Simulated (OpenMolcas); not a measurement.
# One shape, several levels: SiH3 (silyl radical)

Wanted: a comparison of 3 runs (UHF/3-21G, UB3LYP/3-21G, ROMP2/3-21G) of SiH3 (silyl radical). 

The calculation is run with OpenMolcas 26.06.

1 further run of the same task is left out (it didn't finish).

### Step 1. The molecule

SiH3 has 4 atoms, charge 0, and is taken as a doublet. SMILES: `[SiH3]`. The Si1–H3 distance was set to 2.173 Å, away from the relaxed value. At this shape a bond of the SMILES string is far longer than usual.

Bond lengths: Si1–H2 1.449 Å, Si1–H4 1.448 Å. Angles: H2–Si1–H4 115.4°. A long bond or contact: Si1–H3 2.173 Å.

### Step 2. A single-point energy at UHF/3-21G (run 1)

File struct.xyz:

```xyz
4

Si     0.407332     0.672486    -0.194335
H      0.787882     1.353166     1.026395
H     -0.194960    -1.401590     0.043390
H     -0.397938     1.450096    -1.113185
```

File test.inp:

```
&GATEWAY
BasLib = $CurrDir
Coord = struct.xyz
Basis = 3-21G
Group = NoSym
&SEWARD
&SCF
UHF
Spin = 2
Thresholds = 1e-10 1e-07 1e-07 1e-05
PrOrbitals = 1 1
```

The basis set 3-21G is read from a file made from the Basis Set Exchange's data (not shown).

The run is started by

```
$ export MOLCAS_MEM=1860
$ pymolcas test.inp > test.log
```

Output:

```text
--- Start Module: gateway ---
[...]
--- Stop Module: gateway /rc=_RC_ALL_IS_WELL_ ---
--- Start Module: seward ---
[...]
      Basis functions           19
--- Stop Module: seward /rc=_RC_ALL_IS_WELL_ ---
--- Start Module: scf ---
[...]
       Convergence after 172 Iterations
[...]
::    Total SCF energy                               -289.0117965825
[...]
      Total spin, S                                     0.6339132669
[...]
      Total electronic charge=   17.000000
      Total            charge=   -0.000000
[...]
      Dipole Moment (debye):
      Origin of the operator (angstrom)=    0.3739    0.6525   -0.1768
                   X=  2.4412E-01               Y=  4.1310E-01               Z= -1.1560E-01           Total=  4.9357E-01
      Quadrupole Moment (debye*angstrom):
[...]
--- Stop Module: scf /rc=_RC_ALL_IS_WELL_ ---
[...]
```

Wall time 5.4 s (1 thread of Arm Neoverse V1, shared host); peak memory 0.37 GiB.

### Step 3. A single-point energy at UB3LYP/3-21G (run 2)

struct.xyz is that of step 2.

File test.input:

```
>>> EXPORT MOLCAS_PRINT=2
&GATEWAY
BasLib = $CurrDir
Coord = struct.xyz
Basis = 3-21G
Group = NoSym
&SEWARD
GridInput
Grid=UltraFine
End of Grid
&SCF
UHF
Spin = 2
KSDFT = B3LYP
Thresholds = 1e-10 1e-07 1e-07 1e-05
PrOrbitals = 1 1
```

The basis set 3-21G is read from a file made from the Basis Set Exchange's data (not shown).

The run is started by

```
$ export MOLCAS_MEM=1860
$ pymolcas test.input > test.log
```

Output:

```text
--- Start Module: gateway ---
[...]
--- Stop Module: gateway /rc=_RC_ALL_IS_WELL_ ---
--- Start Module: seward ---
[...]
      Basis functions           19
--- Stop Module: seward /rc=_RC_ALL_IS_WELL_ ---
--- Start Module: scf ---
[...]
       Convergence after  13 Iterations
[...]
::    Total KS-DFT energy                            -289.6386838179
[...]
      Total spin, S                                     0.5006173083
[...]
      Total electronic charge=   17.000000
      Total            charge=   -0.000000
[...]
      Dipole Moment (debye):
      Origin of the operator (angstrom)=    0.3739    0.6525   -0.1768
                   X= -3.8712E-02               Y=  9.1231E-01               Z=  6.3863E-02           Total=  9.1536E-01
      Quadrupole Moment (debye*angstrom):
[...]
--- Stop Module: scf /rc=_RC_ALL_IS_WELL_ ---
[...]
```

Run time: 6.3 s. Hardware: 1 thread of Arm Neoverse V1, shared host; peak memory 0.37 GiB.

### Step 4. A single-point energy at ROMP2/3-21G (run 3)

struct.xyz is that of step 3.

File test.inp:

```
&GATEWAY
BASLIB=$CurrDir
COORD=struct.xyz
BASIS=3-21G
GROUP=NoSym
&SEWARD
&SCF
UHF
SPIN=2
THRESHOLDS=1e-10 1e-07 1e-07 1e-05
PRORBITALS=1 1
&RASSCF
FILEORB=$Project.UnaOrb
SPIN=2
NACTEL=1 0 0
INACTIVE=8
RAS2=1
OUTORBITALS=Canonical
ORBLISTING=Nothing
&CASPT2
IPEA=0.0
FROZEN=5
```

The basis set 3-21G is read from a file made from the Basis Set Exchange's data (not shown).

The run is started by

```
$ export MOLCAS_MEM=1860
$ pymolcas test.inp > test.log
```

Output:

```text
--- Start Module: gateway ---
[...]
--- Stop Module: gateway /rc=_RC_ALL_IS_WELL_ ---
[...]
      Basis functions           19
[...]
       Convergence after 172 Iterations
[...]
::    Total SCF energy                               -289.0117965825
[...]
      Total spin, S                                     0.6339132669
[...]
--- Start Module: rasscf ---
[...]
      Number of active orbitals                  1
[...]
      Spin quantum number                      0.5
[...]
      Active orbitals                            1
[...]
      Number of CSFs                             1
[...]
      Number of root(s) required                 1
[...]
      Convergence after 13 iterations
[...]
      printout of CI-coefficients larger than  0.05 for root  1
      energy=    -289.006873
      conf/sym  1     Coeff  Weight
             1  u   1.00000 1.00000
      Natural orbitals and occupation numbers for root  1
      sym 1:   1.000000
      ************************************************************************************************************************
      *                                                    Final results                                                     *
[...]
::    RASSCF root number  1 Total energy:   -289.00687303
[...]
      Total electronic charge=   17.000000
      Total            charge=   -0.000000
[...]
      Dipole Moment (debye):
      Origin of the operator (angstrom)=    0.3739    0.6525   -0.1768
                   X=  1.6240E-01               Y=  1.0383E+00               Z= -4.1357E-02           Total=  1.0518E+00
      Quadrupole Moment (debye*angstrom):
[...]
--- Stop Module: rasscf /rc=_RC_ALL_IS_WELL_ ---
--- Start Module: caspt2 ---
[...]
      E2 (Variational):          -0.0589111349
      Total energy:            -289.0657841643
[...]
      Reference weight:           0.96293
[...]
::    CASPT2 Root  1     Total energy:   -289.06578416
[...]
```

Run time: 6.3 s. Hardware: 1 thread of Arm Neoverse V1, shared host; peak memory 0.37 GiB.

### Step 5. The series

| run | level | integration grid | frozen core orbitals | energy (Eh) | dipole moment (D) | HOMO energy (eV) | LUMO energy (eV) | wall time |
| --- | --- | --- | --- | --- | --- | --- | --- | --- |
| 1 | UHF/3-21G | – | – | -289.011797 | 0.49 | -8.67 | 1.16 | 5.4 s |
| 2 | UB3LYP/3-21G | UltraFine | – | -289.638684 | 0.92 | -5.90 | -2.94 | 6.3 s |
| 3 | ROMP2/3-21G | – | 5 | -289.065784 | – | – | – | 6.3 s |

### Step 6. Results

```
           quantity          value
run 3: total energy  -289.06578 Eh
```

**Reading.** Spin contamination of the reference: run 1 ⟨S²⟩ = 1.04. All runs together took 18 s, the longest 6.3 s.
